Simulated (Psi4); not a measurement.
# BHO2 (oxoborinic acid): B3LYP/6-31G(d) (Cartesian functions)

What is the energy change on altering one bond length of BHO2 (oxoborinic acid) at B3LYP/6-31G* (Cartesian functions)? Input form: a Python script.

The results are computed with Psi4 1.11.

**1. The structure to begin with**

BHO2: 4 atoms, total charge 0, spin state singlet. As SMILES, `O=BO`. The coordinates come from a PBE0-D4/def2-TZVP relaxation.

Bond lengths: O1–B2 1.210 Å, B2–O3 1.322 Å, O3–H4 0.960 Å. Angles: O1–B2–O3 177.5°, B2–O3–H4 117.0°.

**2. The energy at B3LYP/6-31G(d) (Cartesian functions)**

bho2.xyz

```xyz
4
BHO2
O     -1.555100     0.523500     0.428500
B     -0.423900     0.132000     0.248600
O      0.816700    -0.302000     0.108600
H      1.162300    -0.353500    -0.785700
```

calc.py

```python
import psi4

psi4.set_memory(1600000000)
psi4.set_num_threads(1)
psi4.set_output_file('psi4.out', False)

with open('bho2.xyz') as f:
    atoms = ''.join(f.readlines()[2:])
m = psi4.geometry('0 1\n' + atoms + 'symmetry c1')

psi4.set_options({
    'basis': '6-31G*',
    'puream': False,
    'e_convergence': 1e-09,
    'd_convergence': 1e-08,
    'scf_type': 'pk',
    'dft_radial_points': 99,
    'dft_spherical_points': 590,
})

e_tot, wfn = psi4.energy('b3lyp', return_wfn=True)
psi4.oeprop(wfn, 'DIPOLE', 'QUADRUPOLE', 'MAYER_INDICES')
print(f'b3lyp energy: {e_tot:.10f} Eh')
```

Started as:

```console
$ python calc.py
```

psi4.out (excerpt; [...] marks lines left out):

```text
[...]
  Running in c1 symmetry.
[...]
  Nuclear repulsion =   54.005576575383920
[...]
  Multiplicity = 1
[...]
  Nalpha       = 11
  Nbeta        = 11
[...]
    Number of basis functions: 47
[...]
   @RKS iter   1:  -175.69451619976778   -3.06648e-01   1.85232e-02 ADIIS/DIIS
[...]
   @RKS iter  11:  -175.97761519347844   -5.96856e-13   1.83675e-09 DIIS
[...]
    Orbital Energies [Eh]
    ---------------------
    Doubly Occupied:
       1A    -19.220569     2A    -19.130709     3A     -6.809292
       4A     -1.084207     5A     -0.967201     6A     -0.616874
       7A     -0.451547     8A     -0.420326     9A     -0.398381
      10A     -0.330342    11A     -0.318539
[...]
  @RKS Final Energy:  -175.97761519347844
   => Energetics <=
    Nuclear Repulsion Energy =             54.0055765753839196
    One-Electron Energy =                -347.8837362820760859
    Two-Electron Energy =                 135.4172227022373249
    DFT Exchange-Correlation Energy =     -17.5166781890236294
    Empirical Dispersion Energy =           0.0000000000000000
    VV10 Nonlocal Energy =                  0.0000000000000000
    Total Energy =                       -175.9776151934784423
[...]
 Multipole Moments:
 ------------------------------------------------------------------------------------
     Multipole            Electronic (a.u.)      Nuclear  (a.u.)        Total (a.u.)
 ------------------------------------------------------------------------------------
 L = 1.  Multiply by 2.5417464519 to convert [e a0] to [Debye]
 Dipole X            :         -0.3286599            1.4880401            1.1593802
 Dipole Y            :          0.1059271           -0.4555203           -0.3495933
 Dipole Z            :          0.1484667           -0.9694934           -0.8210266
 Magnitude           :                                                    1.4630320
 L = 2.  Multiply by 1.3450342976 to convert [e a0^2] to [Debye ang]
 Quadrupole XX       :       -101.9557895           88.6282701          -13.3275194
 Quadrupole XY       :         31.2460062          -30.4849345            0.7610717
[...]
```

The script printed:

```text
Memory set to   1.490 GiB by Python driver.
  Threads set to 1 by Python driver.
b3lyp energy: -175.9776151935 Eh
```

Run time: 13 s. Hardware: 1 thread of Intel Xeon Platinum 8175M at 2.50GHz (Skylake/Cascade Lake), shared host; peak memory 0.5 GiB.

**3. The distorted shape**

bho2.py

```python
import psi4

psi4.set_memory('1600 MB')
psi4.set_num_threads(1)
psi4.core.set_output_file('output.dat', False)

geom = psi4.geometry("""
0 1
O     -1.831563     0.564697     1.143896
B     -0.700363     0.173197     0.963996
O      0.540237    -0.260803     0.823996
H      1.162300    -0.353500    -0.785700
symmetry c1
no_reorient
no_com
""")

options = {'basis': '6-31G*', 'puream': False, 'e_convergence': 1e-09, 'd_convergence': 1e-08, 'scf_type': 'pk', 'dft_radial_points': 99, 'dft_spherical_points': 590}
psi4.set_options(options)

result, w = psi4.energy("b3lyp", return_wfn=True)
psi4.oeprop(w, "MAYER_INDICES", "QUADRUPOLE", "MULLIKEN_CHARGES")
print(f'total energy {result:.8f} hartree = {result * 27.211386:.5f} eV')
```

Started as:

```console
$ python bho2.py
```

output.dat (excerpt; [...] marks lines left out):

```text
[...]
  Running in c1 symmetry.
[...]
  Nuclear repulsion =   51.493115201107990
[...]
  Multiplicity = 1
[...]
  Nalpha       = 11
  Nbeta        = 11
[...]
    Number of basis functions: 47
[...]
   @RKS iter   1:  -175.44336690233547   -3.32445e-01   1.97301e-02 DIIS/ADIIS
[...]
   @RKS iter  12:  -175.84322141196762   -4.77485e-12   8.53801e-09 DIIS
[...]
  @RKS Final Energy:  -175.84322141196762
   => Energetics <=
    Nuclear Repulsion Energy =             51.4931152011079902
    One-Electron Energy =                -343.1873492258110332
    Two-Electron Energy =                 133.2224917313278354
    DFT Exchange-Correlation Energy =     -17.3714791185923900
    Empirical Dispersion Energy =           0.0000000000000000
    VV10 Nonlocal Energy =                  0.0000000000000000
    Total Energy =                       -175.8432214119676189
[...]
 Multipole Moments:
 ------------------------------------------------------------------------------------
     Multipole            Electronic (a.u.)      Nuclear  (a.u.)        Total (a.u.)
 ------------------------------------------------------------------------------------
 L = 1.  Multiply by 2.5417464519 to convert [e a0] to [Debye]
 Dipole X            :         25.0889717          -23.9430624            1.1459092
 Dipole Y            :         -5.8893834            5.5626677           -0.3267156
 Dipole Z            :        -38.4172618           37.3738997           -1.0433621
 Magnitude           :                                                    1.5838104
 L = 2.  Multiply by 1.3450342976 to convert [e a0^2] to [Debye ang]
 Quadrupole XX       :       -133.4695033          117.7569886          -15.7125147
 Quadrupole XY       :         38.5168700          -37.2060867            1.3107833
[...]
  Mulliken Charges: (a.u.)
   Center  Symbol    Alpha    Beta     Spin     Total
       1     O     4.17333  4.17333  0.00000 -0.34666
       2     B     2.26951  2.26951  0.00000  0.46098
       3     O     4.20467  4.20467  0.00000 -0.40935
       4     H     0.35249  0.35249  0.00000  0.29502
   Total alpha = 11.00000, Total beta = 11.00000, Total charge =  0.00000
  Mayer Bond Indices:
[...]
```

On the terminal:

```text
Memory set to   1.490 GiB by Python driver.
  Threads set to 1 by Python driver.
total energy -175.84322141 hartree = -4784.93777 eV
```

Wall time 13 s (1 thread of Intel Xeon Platinum 8175M at 2.50GHz (Skylake/Cascade Lake), shared host); peak memory 0.49 GiB.

**4. Results**

Level: B3LYP/6-31G* (Cartesian functions).

| quantity | value |
| --- | --- |
| first shape: total energy | -175.97762 Eh |
| first shape: dipole moment | 3.72 D |
| first shape: HOMO energy | -8.67 eV |
| first shape: LUMO energy | 0.33 eV |
| first shape: HOMO–LUMO gap | 9.00 eV |
| distorted shape: total energy | -175.84322 Eh |
| distorted shape: dipole moment | 4.03 D |
| distorted shape: HOMO energy | -8.54 eV |
| distorted shape: LUMO energy | -5.33 eV |
| distorted shape: HOMO–LUMO gap | 3.21 eV |
| energy change with the O3–H4 bond stretched from 0.960 to 1.728 Å | 3.657 eV |

In words: With the O3–H4 bond stretched from 0.960 to 1.728 Å the energy rises by 3.66 eV (84 kcal/mol). The first shape isn't relaxed at this level, so the change isn't measured from a minimum. Mulliken charges (distorted shape) run from -0.41 on O3 to +0.46 on B2; they depend strongly on the basis.
